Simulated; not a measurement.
Job for the program: R-PBE/def2-TZVPPD on CH4 (SMILES C) with ghost functions, monomers drawn apart or pushed together. Files ending in .json are basis or fitting sets from the Basis Set Exchange.

Input:
```yaml
crystal:
  periodic: [false, false, false]
  atoms:
    - {symbol: C, position_ang: [-0.00182097, 0.15339265, 0.24147664]}
    - {symbol: H, position_ang: [-0.92165666, -0.32997903, 0.56776803]}
    - {symbol: H, position_ang: [0.85327762, -0.44232511, 0.55804959]}
    - {symbol: H, position_ang: [-0.00231193, 0.23943448, -0.84429439]}
    - {symbol: H, position_ang: [0.06360676, 1.14630159, 0.68426268]}
basis:
  gaussian:
    orbitals: def2-TZVPPD.json
    ghost_atoms:
      - {symbol: Ge, position_ang: [0.00142745, -0.12261595, 3.67581386]}
      - {symbol: H, position_ang: [0.95642481, -1.16045484, 3.06917628]}
      - {symbol: H, position_ang: [0.45969183, 1.28872789, 3.28182072]}
      - {symbol: H, position_ang: [0.01042272, -0.25353412, 5.20669352]}
      - {symbol: H, position_ang: [-1.42089429, -0.36553931, 3.15123483]}
hamiltonian:
  xc: {name: PBE}
scf: {lower_state_search: off}
```

It printed:

```
WARN dft: RAYON_NUM_THREADS=1 ignored (pool sized by the plan → 1); use --threads N
Functional definition: PBE
these checks for a lower state are left out or cut short: stability, starts, cluster_reference, orbital_swaps, neighbouring_geometries, increment
integrals: 0.12 GiB planned
986 factors; their error is unknown
mean field: 0.93 GiB planned
mean field evaluation 1: about -1093.6179 eV, gradient 5.8e1 eV
mean field evaluation 2: about -1085.3621 eV, gradient 7.3e1 eV
mean field evaluation 4: about -1101.1055 eV, gradient 2.4e-1 eV
mean field evaluation 8: about -1101.0907 eV, gradient 4.3e-1 eV
mean field -1101.09089484 eV, -40.4643440391 hartree, gradient 7.4e-6 eV, S^2 0.000000; 0 other end points of the search recorded, 0 dependent functions left out
reference -1101.09092867 eV, -40.4643452825 hartree; 5, 5 occupied and 222, 222 virtual orbitals, 986 factors
Total energy: -1101.09092867 eV, -40.4643452825 hartree
Checks for a lower state left out: stability, starts, cluster_reference, orbital_swaps, neighbouring_geometries, increment
```

The run converged.

Cost: around 2.0 core-seconds (rough).
